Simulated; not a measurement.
**Worked example: SiC, quintet against SiC, triplet**

Geometry (PBE0/def2-TZVP stationary point of a triplet), kept for both states (SiC, triplet: Π; SiC, quintet: Π):

```tsv
atom	x (Å)	y (Å)	z (Å)
Si	0.0000	0.0000	0.0000
C	0.0000	0.0000	1.7100
```

Basis cc-pVDZ. Only valence electrons are correlated (noble-gas cores frozen). Prefix R: restricted or restricted open-shell reference; prefix U: unrestricted.

Full CI is exact within this basis and frozen core; it isn't the basis-set limit. The frozen core follows each run's orbitals, which can shift R against U totals by a few meV.

Unrestricted rows (U, and Kohn–Sham where it breaks symmetry) aren't spin-pure: their determinants' ⟨S²⟩ exceeds S(S+1) by up to 0.51, so they mix in states of higher spin.

| level | E(SiC, triplet) (hartree) | E(SiC, quintet) (hartree) |
| --- | --- | --- |
| UHF | -326.624740 | -326.569487 |
| UMP2 | -326.754858 | -326.681782 |
| UCCSD(T) | -326.809762 | -326.722184 |
| PBE | -327.177318 | -327.083360 |
| full CI | -326.813957 | -326.723974 |

**Question.** Give the vertical gap, SiC quintet less SiC triplet, at each level in eV (1 hartree = 27.2114 eV), and each error against full CI.

**Answer.** full CI: (-326.723974 − (-326.813957)) × 27.2114 = 2.449 eV (the reference)
PBE: (-327.083360 − (-327.177318)) × 27.2114 = 2.557 eV, error 0.108 eV
UCCSD(T): (-326.722184 − (-326.809762)) × 27.2114 = 2.383 eV, error -0.066 eV
UMP2: (-326.681782 − (-326.754858)) × 27.2114 = 1.989 eV, error -0.460 eV
UHF: (-326.569487 − (-326.624740)) × 27.2114 = 1.504 eV, error -0.945 eV

Total energies of functionals can't be set beside those of wave-function methods, since they hold the core's correlation and their own absolute errors; only the differences compare.

In so small a basis the reference is far from its limit while semilocal and hybrid functionals are nearer theirs, so the functionals' errors here hold much of the reference's basis and frozen-core error, which can add to them or hide them.

Each level lands on the state that its own search finds. T1 diagnostics of restricted CCSD: 0.056 and 0.048.

Run times: 106 timed runs behind this (inputs of 2 atoms) took 0.24 to 66 s of wall time each (median 2.7 s), on 1 to 2 threads of AMD EPYC 7R13, plus one NVIDIA H100 GPU for 19 of the runs. Among them: PBE0/cc-pVDZ (6 runs), 0.48 to 4 s each on one thread; PBE/cc-pVDZ (5 runs), 0.42 to 3.9 s each on one thread; CCSD(T)/cc-pVDZ (10 runs), 0.64 to 6.5 s each on one thread. Launch command of the longest: `dft run in.yaml --threads 2 --pin off --events-out ev --progress --plain --max-ram 24576MiB --backend cuda --devices 0, --max-vram 18GiB`. This isn't a like-for-like benchmark. The hosts and some GPUs were shared with other jobs. The program was a development build.
